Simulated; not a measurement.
**CH6SSi: a reaction over two bond lengths**

Aim: map the energy of CH₆SSi over two coordinates, and find its wells, ridges and stiffness.

Method: RKS r2SCAN-D4/def2-SVP; program: unnamed code.

## (1) Reference run: CH6SSi, relaxed

Contents of input.yaml:

```yaml
crystal:
  periodic: [false, false, false]
  atoms:
    - { symbol: Si, position_ang: [-0.684592, 0.659673, 0.243841] }
    - { symbol: S, position_ang: [0.883271, 0.643172, -1.730734] }
    - { symbol: C, position_ang: [-0.112654, -1.078209, 0.500837] }
    - { symbol: H, position_ang: [0.607713, -0.771487, -0.646703] }
    - { symbol: H, position_ang: [-2.036601, 0.946449, -0.342321] }
    - { symbol: H, position_ang: [-0.233725, 1.770976, 1.147176] }
    - { symbol: H, position_ang: [1.913254, 0.971567, -0.899636] }
    - { symbol: H, position_ang: [0.525789, -1.265686, 1.384037] }
    - { symbol: H, position_ang: [-0.862355, -1.876554, 0.343603] }
basis:
  gaussian: { orbitals: def2-SVP }
hamiltonian:
  xc: r2scan
  dispersion: d4
output:
  forces: true
relax:
  f_tol: 0.02
  max_steps: 120
  constraints: [{ distance: [1, 3] }, { distance: [0, 1] }, { distance: [2, 3] }]
  escape_saddle: false
```

Launch:

```sh
> dft run input.yaml --threads 1 --pin off --max-ram 2560MiB --backend cpu --events-out ev --progress --plain --runs-dir out
```

Log, shortened:

```text
Warning: RAYON_NUM_THREADS=1 ignored (pool sized by the plan → 1); use --threads N
[...]
Functional definition: r2SCAN
[...]
907 factors; their error is unknown
[...]
mean field -19837.55657743 eV, -729.0167578417 hartree, gradient 1.7e-5 eV, S^2 0.000000; 0 other end points of the search recorded, 0 dependent functions left out
[...]
reference -19837.55658649 eV, -729.0167581749 hartree; 21, 21 occupied and 59, 59 virtual orbitals, 907 factors
relax step   1: F+E_penalty+E_count = -19837.59943425 eV  Δ(F+E_penalty+E_count) = +0.000e0 eV  max|allowed force component| = 2.186e-1 eV/Å  Δτ_max = 0.0000 Å  (29 SCF iters, accepted)
[...]
relax step   3: F+E_penalty+E_count = -19837.60731177 eV  Δ(F+E_penalty+E_count) = -1.410e-3 eV  max|allowed force component| = 5.583e-2 eV/Å  Δτ_max = 0.0301 Å  (31 SCF iters, accepted)
[...]
relax step   4: F+E_penalty+E_count = -19837.60767669 eV  Δ(F+E_penalty+E_count) = -3.649e-4 eV  max|allowed force component| = 1.936e-2 eV/Å  Δτ_max = 0.0110 Å  (33 SCF iters, accepted)
  distance S 1 - H 3 held at 1.803418 Å   reaction = -1.8215e0 eV/Å
  distance Si 0 - S 1 held at 2.521391 Å   reaction = +1.7034e0 eV/Å
  distance C 2 - H 3 held at 1.389192 Å   reaction = +1.9006e0 eV/Å
907 factors; their error is unknown
mean field -19837.56485801 eV, -729.0170621476 hartree, gradient 1.1e-5 eV, S^2 0.000000; 1 other end points of the search recorded, 0 dependent functions left out
[...]
reference -19837.56486703 eV, -729.0170624790 hartree; 21, 21 occupied and 59, 59 virtual orbitals, 907 factors
Total energy: -19837.60768571 eV, -729.0186360365 hartree
Atom 0 at    -0.685680     0.655770     0.244532 Å, force     1.075505    -0.021934    -1.327505 eV/Å
Atom 1 at     0.887681     0.651967    -1.725730 Å, force    -0.763456     1.433559     0.240068 eV/Å
Atom 2 at    -0.118334    -1.068929     0.503757 Å, force     0.969763     0.436347    -1.575126 eV/Å
Atom 3 at     0.597006    -0.764028    -0.647408 Å, force    -1.276714    -1.844341     2.662468 eV/Å
Atom 4 at    -2.025825     0.934444    -0.336785 Å, force    -0.008412     0.000794    -0.005818 eV/Å
Atom 5 at    -0.235945     1.758776     1.138164 Å, force     0.000857     0.007760     0.006099 eV/Å
Atom 6 at     1.912333     0.957655    -0.896990 Å, force    -0.002499    -0.002107    -0.001541 eV/Å
Atom 7 at     0.525021    -1.257883     1.374278 Å, force     0.006994    -0.002453     0.003665 eV/Å
Atom 8 at    -0.856158    -1.867871     0.346281 Å, force    -0.002039    -0.007626    -0.002311 eV/Å
Dipole moment:    -0.111916     0.045072     0.406451 e Å
```

It took 10 s on 1 thread of Intel Xeon 6975P-C (Granite Rapids), shared host; peak memory 0.15 GiB.

Relaxation path:

```
step  energy from step 1 (eV)  largest force component (eV/Å)
   1                   0.0000                          0.2186
   2                  -0.0065                          0.1092
   3                  -0.0079                          0.0558
   4                  -0.0082                          0.0194
```

Close pairs (by a distance rule), those that changed most:

```csv
bond,before (Å),after (Å),change (Å)
Si1–H5,1.501,1.487,-0.014
Si1–C3,1.848,1.834,-0.014
Si1–H6,1.501,1.489,-0.012
S2–H7,1.364,1.353,-0.011
C3–H9,1.106,1.099,-0.008
C3–H8,1.106,1.099,-0.007
```

## (2) Setting up the map

- distance S2–H4 (bond that forms): 11 values from 1.224 to 3.024 Å
- distance C3–H4 (bond that breaks): 11 values from 0.963 to 2.463 Å

Relaxed at each point: all other coordinates. Energies count from a guessed transition structure relaxed with its forming and breaking bonds held. Points are written as (first, second).

Of the runs on the grid, 3 are shown in the steps below; the others differ only in the two coordinates.

## (3) The run at (2.377 Å, 0.963 Å)

Contents of input.yaml:

```yaml
crystal:
  periodic: [false, false, false]
  atoms:
    - { symbol: Si, position_ang: [-0.567254, 0.72626, 0.091298] }
    - { symbol: S, position_ang: [0.75391, 1.006833, -1.591822] }
    - { symbol: C, position_ang: [-0.018627, -1.039584, 0.369696] }
    - { symbol: H, position_ang: [0.477926, -1.062423, -0.455097] }
    - { symbol: H, position_ang: [-1.945911, 0.905756, -0.44476] }
    - { symbol: H, position_ang: [-0.341668, 1.696593, 1.20319] }
    - { symbol: H, position_ang: [1.853413, 0.705358, -0.865752] }
    - { symbol: H, position_ang: [0.616307, -1.158787, 1.260036] }
    - { symbol: H, position_ang: [-0.827998, -1.780108, 0.433314] }
basis:
  gaussian: { orbitals: def2-SVP }
hamiltonian:
  xc: r2scan
  dispersion: d4
output:
  forces: true
relax:
  f_tol: 0.02
  max_steps: 50
  escape_saddle: false
  constraints: [{ distance: [1, 3] }, { distance: [2, 3] }]
scf:
  lower_state_search: "off"
```

Launch:

```sh
> dft run input.yaml --threads 1 --pin off --max-ram 2560MiB --backend cpu --events-out ev --progress --plain --runs-dir out
```

Log:

```text
Warning: RAYON_NUM_THREADS=1 ignored (pool sized by the plan → 1); use --threads N
The last accepted step is kept in <dir> (removed where the run ends without a failure and the disk answers)
Engine: dft, x86_64-unknown-linux-gnu
[... 1 set-up line as earlier in the session ...]
  parameter k0 = 0.174
  parameter k1 = 0.065
  parameter a1 = 4.9479
  exchange = r2scan_x(k0 = k0, k1 = k1, a1 = a1)
  correlation = r2scan_c
these checks for a lower state are left out or cut short: stability, starts, cluster_reference, orbital_swaps, neighbouring_geometries, increment
907 factors; their error is unknown
mean field evaluation 1: about -19833.1201 eV, gradient 4.9e1 eV
mean field evaluation 2: about -19828.1686 eV, gradient 6.1e1 eV
mean field evaluation 4: about -19839.0470 eV, gradient 2.0e0 eV
mean field evaluation 8: about -19839.0556 eV, gradient 3.9e-2 eV
mean field evaluation 16: about -19838.9966 eV, gradient 5.3e-4 eV
mean field -19838.99662581 eV, -729.0696786435 hartree, gradient 2.2e-6 eV, S^2 0.000000; 0 other end points of the search recorded, 0 dependent functions left out
the calculation of the forces begins
reference -19838.99663467 eV, -729.0696789693 hartree; 21, 21 occupied and 59, 59 virtual orbitals, 907 factors
relax step   1: F+E_penalty+E_count = -19839.03823652 eV  Δ(F+E_penalty+E_count) = +0.000e0 eV  max|allowed force component| = 1.527e-1 eV/Å  Δτ_max = 0.0000 Å  (16 SCF iters, accepted)
  distance S 1 - H 3 held at 2.377000 Å   reaction = -1.4132e0 eV/Å
  distance C 2 - H 3 held at 0.963001 Å   reaction = -7.3567e0 eV/Å
these checks for a lower state are left out or cut short: stability, starts, cluster_reference, orbital_swaps, neighbouring_geometries, increment
907 factors; their error is unknown
mean field -19839.00181034 eV, -729.0698691717 hartree, gradient 3.0e-6 eV, S^2 0.000000; 0 other end points of the search recorded, 0 dependent functions left out
the calculation of the forces begins
reference -19839.00181920 eV, -729.0698694971 hartree; 21, 21 occupied and 59, 59 virtual orbitals, 907 factors
relax step   2: F+E_penalty+E_count = -19839.04343644 eV  Δ(F+E_penalty+E_count) = -5.200e-3 eV  max|allowed force component| = 7.905e-2 eV/Å  Δτ_max = 0.0326 Å  (18 SCF iters, accepted)
  distance S 1 - H 3 held at 2.377000 Å   reaction = -1.3634e0 eV/Å
  distance C 2 - H 3 held at 0.963001 Å   reaction = -7.2583e0 eV/Å
these checks for a lower state are left out or cut short: stability, starts, cluster_reference, orbital_swaps, neighbouring_geometries, increment
907 factors; their error is unknown
mean field evaluation 32: about -19839.0027 eV, gradient 5.4e-4 eV
mean field -19839.00268559 eV, -729.0699013363 hartree, gradient 7.7e-7 eV, S^2 0.000000; 0 other end points of the search recorded, 0 dependent functions left out
the calculation of the forces begins
reference -19839.00269445 eV, -729.0699016619 hartree; 21, 21 occupied and 59, 59 virtual orbitals, 907 factors
relax step   3: F+E_penalty+E_count = -19839.04432520 eV  Δ(F+E_penalty+E_count) = -8.888e-4 eV  max|allowed force component| = 4.515e-2 eV/Å  Δτ_max = 0.0177 Å  (20 SCF iters, accepted)
  distance S 1 - H 3 held at 2.377000 Å   reaction = -1.3424e0 eV/Å
  distance C 2 - H 3 held at 0.963001 Å   reaction = -7.1923e0 eV/Å
these checks for a lower state are left out or cut short: stability, starts, cluster_reference, orbital_swaps, neighbouring_geometries, increment
907 factors; their error is unknown
mean field -19839.00288275 eV, -729.0699085819 hartree, gradient 3.0e-6 eV, S^2 0.000000; 0 other end points of the search recorded, 0 dependent functions left out
the calculation of the forces begins
reference -19839.00289160 eV, -729.0699089071 hartree; 21, 21 occupied and 59, 59 virtual orbitals, 907 factors
relax step   4: F+E_penalty+E_count = -19839.04453244 eV  Δ(F+E_penalty+E_count) = -2.072e-4 eV  max|allowed force component| = 2.369e-2 eV/Å  Δτ_max = 0.0187 Å  (19 SCF iters, accepted)
  distance S 1 - H 3 held at 2.377000 Å   reaction = -1.3215e0 eV/Å
  distance C 2 - H 3 held at 0.963001 Å   reaction = -7.1838e0 eV/Å
these checks for a lower state are left out or cut short: stability, starts, cluster_reference, orbital_swaps, neighbouring_geometries, increment
907 factors; their error is unknown
mean field -19839.00305266 eV, -729.0699148261 hartree, gradient 1.7e-6 eV, S^2 0.000000; 0 other end points of the search recorded, 0 dependent functions left out
the calculation of the forces begins
reference -19839.00306152 eV, -729.0699151514 hartree; 21, 21 occupied and 59, 59 virtual orbitals, 907 factors
relax step   5: F+E_penalty+E_count = -19839.04469257 eV  Δ(F+E_penalty+E_count) = -1.601e-4 eV  max|allowed force component| = 7.412e-3 eV/Å  Δτ_max = 0.0110 Å  (12 SCF iters, accepted)
  distance S 1 - H 3 held at 2.377000 Å   reaction = -1.3346e0 eV/Å
  distance C 2 - H 3 held at 0.963001 Å   reaction = -7.1946e0 eV/Å
Total energy: -19839.04470143 eV, -729.0714453899 hartree
Atom 0 at    -0.571469     0.737339     0.087942 Å, force    -0.000058    -0.004790     0.000939 eV/Å
Atom 1 at     0.753086     1.011035    -1.590987 Å, force     0.153129     1.154779    -0.642111 eV/Å
Atom 2 at    -0.020924    -1.025982     0.379614 Å, force    -3.798397     0.190362     6.110349 eV/Å
Atom 3 at     0.487621    -1.050470    -0.437792 Å, force     3.648352    -1.344286    -5.457461 eV/Å
Atom 4 at    -1.953624     0.909101    -0.441197 Å, force     0.000674     0.000535    -0.001046 eV/Å
Atom 5 at    -0.348784     1.695474     1.210836 Å, force     0.001237    -0.000093    -0.000763 eV/Å
Atom 6 at     1.841420     0.660099    -0.870299 Å, force    -0.005925     0.003138    -0.004135 eV/Å
Atom 7 at     0.625712    -1.149970     1.260409 Å, force    -0.000123    -0.000724    -0.001664 eV/Å
Atom 8 at    -0.812940    -1.786728     0.401576 Å, force     0.001111     0.001079    -0.004108 eV/Å
Dipole moment:     0.002799    -0.196730     0.330622 e Å
Checks for a lower state left out: stability, starts, cluster_reference, orbital_swaps, neighbouring_geometries, increment
```

Run time: 6.5 s. Hardware: 1 thread of Intel Xeon 6975P-C (Granite Rapids), shared host; peak memory 0.13 GiB.

The steps of the relaxation:

```csv
step,energy from step 1 (eV),largest force component (eV/Å)
1,0.0000,0.1527
2,-0.0052,0.0791
3,-0.0061,0.0452
4,-0.0063,0.0237
5,-0.0065,0.0074
```

Distances of close pairs at the start and the end, largest changes first:

| bond | before (Å) | after (Å) | change (Å) |
| --- | --- | --- | --- |
| Si1–S2 | 2.158 | 2.156 | -0.002 |
| C3–H9 | 1.099 | 1.098 | -0.000 |
| C3–H8 | 1.100 | 1.100 | -0.000 |
| Si1–C3 | 1.870 | 1.870 | +0.000 |
| Si1–H5 | 1.490 | 1.490 | -0.000 |
| Si1–H6 | 1.493 | 1.493 | -0.000 |
| S2–H7 | 1.352 | 1.352 | +0.000 |
| C3–H4 | 0.963 | 0.963 | +0.000 |

That is −33 kcal/mol from the zero.

[end of part 1 of 2]
